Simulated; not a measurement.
# Worked example: the step energy

An elementary step of C₃H₇Cl, singlet (C₃H₇Cl (CC(C)Cl) → C₃H₆ (C=CC) + HCl; Cl–C, C–H broken or loosened, Cl–H formed or tightened). “Start” and “end” are the PBE0-D4/def2-TZVP structures reached by relaxing down either side of its saddle point, with the molecules still in contact.

Program: an electronic-structure code. Basis: def2-TZVPP and def2-QZVPP. Cores are frozen in the correlated methods.

Energies in eV:

| quantity | end | start |
| --- | --- | --- |
| Hartree–Fock, triple zeta (X = 3) | -15706.93212 | -15707.63372 |
| Hartree–Fock, quadruple zeta (X = 4) | -15707.43528 | -15708.13693 |
| MP2 correlation, X = 3 | -19.54580 | -19.67555 |
| MP2 correlation, X = 4 | -20.96738 | -21.11894 |
| CCSD(T) correlation, X = 3 | -21.82585 | -21.87906 |

Q: Work out the step energy at the basis limit: extrapolate Hartree–Fock as E(X) = E∞ + A exp(−7.88 √X) and the MP2 correlation as E(X) = E∞ + B X^−2.97 (the exponents that Neese and Valeev fitted for def2-TZVPP and QZVPP), then add CCSD(T) − MP2 in triple zeta.

A: Each step is linear, so take the differences first (end − start): Hartree–Fock 0.70160 (X = 3) and 0.70165 (X = 4); MP2 correlation 0.12975 and 0.15156; CCSD(T) correlation 0.05321.
Two points give E∞ = E(4) + w [E(4) − E(3)], with w = 1/(exp(7.88 (2 − √3)) − 1) = 0.1377 for Hartree–Fock and w = 1/((4/3)^2.97 − 1) = 0.7407 for the correlation.
Hartree–Fock: 0.70165 + 0.1377 × 0.00005 = 0.7017 eV.
MP2 correlation: 0.15156 + 0.7407 × 0.02181 = 0.1677 eV.
CCSD(T) − MP2: 0.05321 − 0.12975 = -0.0765 eV.
Sum: 0.7017 + 0.1677 + (-0.0765) = 0.7929 eV, or 18.28 kcal/mol. Plain CCSD(T) in triple zeta gives 0.7548 eV, so the larger basis shifts the result by 0.0381 eV.

No T1 diagnostic of these runs exceeds 0.023.

For scale, one of the runs: CCSD(T)/def2-TZVPP, 233 basis functions, launched by `dft run in.yaml --threads 4 --pin off --events-out ev --progress --plain --max-ram 9574MiB`. Hardware: 4 CPU threads of a Oxide Virtual Turin-like, shared host. Wall time 49 s; peak host memory 4.2 GiB.
